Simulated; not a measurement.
Species: barium atom, Ba, charge 0, multiplicity 1.

Parts of the frozen-core correlation energy in def2-TZVPPD (unnamed code hartree). Frozen orbitals: 4; correlated occupied orbitals by spin: 1 and 1; virtual: 35 and 35. No spin-orbit coupling. In def2 rows, elements after Kr have scalar-relativistic effective core potentials.

```csv
term,value
reference (HF),-25.09489
MP2 opposite-spin,-0.01461
MP2 same-spin,0.00000
CCSD correlation,-0.02199
(T),0.00000
T1 diagnostic,0.007
largest doubles amplitude,0.099
```
